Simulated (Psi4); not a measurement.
# C2H3Cl2F (1,1-dichloro-1-fluoroethane): TPSSh/6-31G(d) (spherical functions)

Aim: the vertical ionisation energy of C2H3Cl2F (1,1-dichloro-1-fluoroethane) at TPSSh/6-31G* (spherical functions), from 2 runs. 

The calculation is run with Psi4 1.11.

1 further run of the same task is left out (set aside as unsound or not needed).

## Step 1: The molecule

C2H3Cl2F: 8 atoms, total charge 0, spin state singlet. As SMILES, `CC(F)(Cl)Cl`. Geometry: relaxed at PBE0-D4/def2-TZVP.

Bond lengths: C1–C2 1.502 Å, C2–F3 1.348 Å, C2–Cl4 1.776 Å, C2–Cl5 1.776 Å, C1–H6 1.091 Å, C1–H7 1.091 Å, C1–H8 1.088 Å. Some angles: C1–C2–F3 110.1°, C1–C2–Cl4 111.1°, C1–C2–Cl5 111.1°, F3–C2–Cl4 107.6°, F3–C2–Cl5 107.6°, Cl4–C2–Cl5 109.3°, C2–C1–H6 108.9°, C2–C1–H7 108.9°, C2–C1–H8 110.1°, H6–C1–H7 109.8°.

## Step 2: Energy and forces at TPSSh/6-31G(d) (spherical functions)

c2h3cl2f.py reads:

```python
import psi4

psi4.set_memory(1600000000)
psi4.set_num_threads(1)
psi4.set_output_file('psi4.out', False)

m = psi4.geometry("""
0 1
C     -0.133500    -0.505900     0.646300
C      0.199400     0.391300    -0.511300
F      1.523600     0.643200    -0.537400
Cl    -0.232400    -0.372700    -2.055900
Cl    -0.641100     1.950200    -0.373000
H      0.163400    -0.011800     1.572000
H      0.414900    -1.442000     0.535900
H     -1.202100    -0.709300     0.667600
units angstrom
symmetry c1
""")

psi4.set_options({
    'basis': '6-31G*',
    'puream': True,
    'e_convergence': 1e-09,
    'd_convergence': 1e-08,
    'scf_type': 'pk',
    'dft_radial_points': 99,
    'dft_spherical_points': 590,
})

energy_value, wavefunction = psi4.gradient('tpssh', return_wfn=True)
psi4.oeprop(wavefunction, 'MAYER_INDICES', 'DIPOLE', 'LOWDIN_CHARGES')
print('gradient / Eh bohr^-1')
print(energy_value.np.round(6))
print(f'energy = {wavefunction.energy():.10f} Eh')
```

The run is started by

```sh
python c2h3cl2f.py
```

psi4.out:

```text
[...]
  Running in c1 symmetry.
[...]
  Nuclear repulsion =  300.005224811808034
[...]
  Multiplicity = 1
[...]
  Nalpha       = 29
  Nbeta        = 29
[...]
    Number of basis functions: 84
[...]
   @RKS iter   1: -1098.09962356807091   -4.19721e-02   6.50883e-03 ADIIS/DIIS
[...]
   @RKS iter  11: -1098.24507781753550   -2.27374e-13   5.17432e-09 DIIS
[...]
    Orbital Energies [Eh]
    ---------------------
    Doubly Occupied:
       1A   -101.380335     2A   -101.380317     3A    -24.641462
       4A    -10.325746     5A    -10.148882     6A     -9.387697
       7A     -9.387658     8A     -7.137406     9A     -7.137388
      10A     -7.126262    11A     -7.126253    12A     -7.126109
      13A     -7.126102    14A     -1.225437    15A     -0.889370
      16A     -0.815068    17A     -0.748018    18A     -0.610779
      19A     -0.515375    20A     -0.504384    21A     -0.490407
      22A     -0.419093    23A     -0.415579    24A     -0.374511
      25A     -0.369203    26A     -0.329142    27A     -0.312993
      28A     -0.308112    29A     -0.295122
[...]
  @RKS Final Energy: -1098.24507781753550
   => Energetics <=
    Nuclear Repulsion Energy =            300.0052248118080342
    One-Electron Energy =               -2111.7432710878388207
    Two-Electron Energy =                 784.8680235194692614
    DFT Exchange-Correlation Energy =     -71.3750550609741623
    Empirical Dispersion Energy =           0.0000000000000000
    VV10 Nonlocal Energy =                  0.0000000000000000
    Total Energy =                      -1098.2450778175355026
[...]
  -Total Gradient:
     Atom            X                  Y                   Z
    ------   -----------------  -----------------  -----------------
       1        0.001789348736     0.003345045401    -0.004168460468
       2        0.000090676508     0.001131212618    -0.001520901996
       3       -0.010113658134    -0.001495743173    -0.000387913048
       4        0.002493389118     0.006063901250     0.010667101839
       5        0.005522876402    -0.011119116407    -0.001767921101
       6       -0.000712885943    -0.000512153065    -0.001752450944
       7       -0.001091622978     0.001612374212    -0.000208949800
       8        0.002014580746     0.000966301934    -0.000851059232
[...]
 Multipole Moments:
 ------------------------------------------------------------------------------------
     Multipole            Electronic (a.u.)      Nuclear  (a.u.)        Total (a.u.)
 ------------------------------------------------------------------------------------
 L = 1.  Multiply by 2.5417464519 to convert [e a0] to [Debye]
 Dipole X            :          1.0926244           -1.2219839           -0.1293595
 Dipole Y            :          3.6129869           -4.0997213           -0.4867344
 Dipole Z            :         -4.7217133            5.3622794            0.6405661
 Magnitude           :                                                    0.8148431
[...]
```

The script printed:

```text
gradient / Eh bohr^-1
[[ 1.7890e-03  3.3450e-03 -4.1680e-03]
 [ 9.1000e-05  1.1310e-03 -1.5210e-03]
 [-1.0114e-02 -1.4960e-03 -3.8800e-04]
 [ 2.4930e-03  6.0640e-03  1.0667e-02]
 [ 5.5230e-03 -1.1119e-02 -1.7680e-03]
 [-7.1300e-04 -5.1200e-04 -1.7520e-03]
 [-1.0920e-03  1.6120e-03 -2.0900e-04]
 [ 2.0150e-03  9.6600e-04 -8.5100e-04]]
energy = -1098.2450778175 Eh
```

Wall time 48 s (1 thread of Intel Xeon at 2.70GHz, shared host); peak memory 1.1 GiB.

## Step 3: The doublet cation: the energy at UTPSSh/6-31G(d) (spherical functions)

c2h3cl2f.dat reads:

```
memory 1600 mb

molecule geom {
  1 2
  C     -0.133500    -0.505900     0.646300
  C      0.199400     0.391300    -0.511300
  F      1.523600     0.643200    -0.537400
  Cl    -0.232400    -0.372700    -2.055900
  Cl    -0.641100     1.950200    -0.373000
  H      0.163400    -0.011800     1.572000
  H      0.414900    -1.442000     0.535900
  H     -1.202100    -0.709300     0.667600
  symmetry c1
}

set basis 6-31G*
set reference uks
set puream true
set e_convergence 1e-09
set d_convergence 1e-08
set scf_type pk
set dft_radial_points 99
set dft_spherical_points 590
set maxiter 100

E, wfn = energy("tpssh", return_wfn=True)
oeprop(wfn, "WIBERG_LOWDIN_INDICES", "MULLIKEN_CHARGES", "DIPOLE")
```

The run is started by

```sh
psi4 c2h3cl2f.dat c2h3cl2f.out -n 1
```

c2h3cl2f.out (excerpt; [...] marks lines left out):

```text
[...]
  Running in c1 symmetry.
[...]
  Nuclear repulsion =  300.005224811808034
[...]
  Multiplicity = 2
[...]
  Nalpha       = 29
  Nbeta        = 28
[...]
    Number of basis functions: 84
[...]
   @UKS iter   1: -1097.69752105603675    3.60130e-01   6.49898e-03 ADIIS/DIIS
[...]
   @UKS iter  18: -1097.84086481013719   -5.91172e-12   7.50011e-09 DIIS
[...]
   @S^2 Observed:                7.532418841E-01
[...]
  @UKS Final Energy: -1097.84086481013719
   => Energetics <=
    Nuclear Repulsion Energy =            300.0052248118080342
    One-Electron Energy =               -2097.0719299130223590
    Two-Electron Energy =                 770.2624429205014849
    DFT Exchange-Correlation Energy =     -71.0366026294246780
    Empirical Dispersion Energy =           0.0000000000000000
    VV10 Nonlocal Energy =                  0.0000000000000000
    Total Energy =                      -1097.8408648101371909
[...]
 Multipole Moments:
 ------------------------------------------------------------------------------------
     Multipole            Electronic (a.u.)      Nuclear  (a.u.)        Total (a.u.)
 ------------------------------------------------------------------------------------
 L = 1.  Multiply by 2.5417464519 to convert [e a0] to [Debye]
 Dipole X            :          0.6018088           -1.2219839           -0.6201751
 Dipole Y            :          3.7106929           -4.0997213           -0.3890284
 Dipole Z            :         -4.9759343            5.3622794            0.3863451
 Magnitude           :                                                    0.8277818
[...]
  Mulliken Charges: (a.u.)
   Center  Symbol    Alpha    Beta     Spin     Total
       1     C     3.26543  3.25399  0.01144 -0.51942
       2     C     2.95943  2.99741 -0.03797  0.04316
       3     F     4.60574  4.59447  0.01127 -0.20021
       4    CL     8.53022  8.02860  0.50162  0.44117
       5    CL     8.53020  8.02863  0.50157  0.44118
       6     H     0.36694  0.36069  0.00625  0.27237
       7     H     0.36694  0.36069  0.00626  0.27237
       8     H     0.37509  0.37553 -0.00044  0.24938
   Total alpha = 29.00000, Total beta = 28.00000, Total charge =  1.00000
[...]
```

It took 1.7 min on 1 thread of Intel Xeon at 2.70GHz, shared host; peak memory 1.1 GiB.

## Step 4: Summary of results

At TPSSh/6-31G* (spherical functions):

```
                                          quantity           value
                    singlet C2H3Cl2F: total energy  -1098.24508 Eh
                   singlet C2H3Cl2F: dipole moment          2.07 D
                     singlet C2H3Cl2F: HOMO energy        -8.03 eV
                     singlet C2H3Cl2F: LUMO energy        -0.61 eV
                   singlet C2H3Cl2F: HOMO–LUMO gap         7.42 eV
        singlet C2H3Cl2F: largest force on an atom      0.645 eV/Å
                      doublet cation: total energy  -1097.84086 Eh
doublet cation: HOMO energy (highest over α and β)       -15.01 eV
 doublet cation: LUMO energy (lowest over α and β)       -13.94 eV
                              doublet cation: ⟨S²⟩           0.753
vertical ionisation energy (to the doublet cation)       10.999 eV
```

The vertical ionisation energy comes to 11.00 eV (254 kcal/mol). The largest force (singlet C2H3Cl2F) is 0.64 eV/Å: the shape isn't a stationary point for this species at this level. The negative HOMO energy of the first species, 8.03 eV, lies 2.97 eV below that difference. Mulliken charges (doublet cation) run from -0.52 on C1 to +0.44 on Cl5.
